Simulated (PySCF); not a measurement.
Isomers of C3H7NS.

All values: PBE0/pcSseg-1 (PySCF) at PBE0-D3(BJ)/def2-SVP geometries, gas phase, one conformer each.

(1) Rank by HOMO energy, highest first.
A. `[CH2:1]=[N:2][CH2:3][CH2:4][SH:5]` with C1–N2–C3–C4 123°, N2–C3–C4–S5 -67°, C3–C4–S5–H 65°
B. `[CH3:1][NH:2][C:3]([CH3:4])=[S:5]` with C1–N2–C3–C4 179°
C. `[CH3:1]/[N:2]=[CH:3]/[CH2:4][SH:5]` with N2–C3–C4–S5 115°, C3–C4–S5–H -63°

(2) Rank by the highest IAO charge on any atom, highest value first.
A. `[CH3:1][NH:2][C:3]([CH3:4])=[S:5]` with C1–N2–C3–C4 179°
B. `CN(C)C=S`
C. `[CH2:1]=[N:2][CH2:3][CH2:4][SH:5]` with C1–N2–C3–C4 123°, N2–C3–C4–S5 -67°, C3–C4–S5–H 65°

Answers

(1) B (-5.94 eV), A (-6.84 eV), C (-7.02 eV).

(2) A (+0.268 e), B (+0.179 e), C (+0.159 e).

All values together:

```
  SMILES  μ (D)  HOMO (eV)  LUMO (eV)  lowest IAO charge (e)  highest IAO charge (e)  lowest Hirshfeld charge (e)  highest Hirshfeld charge (e)
CNC(C)=S   4.69      -5.94      -0.67             -0.435 (C)              +0.268 (H)                   -0.239 (S)                    +0.139 (H)
C/N=C/CS   1.42      -7.02      -0.36             -0.347 (C)              +0.168 (H)                   -0.151 (N)                    +0.054 (H)
CN(C)C=S   5.01      -6.03      -0.74             -0.316 (C)              +0.179 (H)                   -0.237 (S)                    +0.058 (H)
  C=NCCS   1.62      -6.84      -0.50             -0.331 (C)              +0.159 (H)                   -0.144 (N)                    +0.055 (H)
```

Conformers: `[CH3:1][NH:2][C:3]([CH3:4])=[S:5]` with C1–N2–C3–C4 179°; `[CH3:1]/[N:2]=[CH:3]/[CH2:4][SH:5]` with N2–C3–C4–S5 115°, C3–C4–S5–H -63°; `[CH2:1]=[N:2][CH2:3][CH2:4][SH:5]` with C1–N2–C3–C4 123°, N2–C3–C4–S5 -67°, C3–C4–S5–H 65°.

Cost: 4 timed runs behind this (PBE0/pcSseg-1 NMR shielding; inputs of 12 atoms) took 8.3 to 14 s of wall time each, on one thread of Arm Neoverse V1 (where recorded). Some hosts were shared with other jobs, which can slow a run.
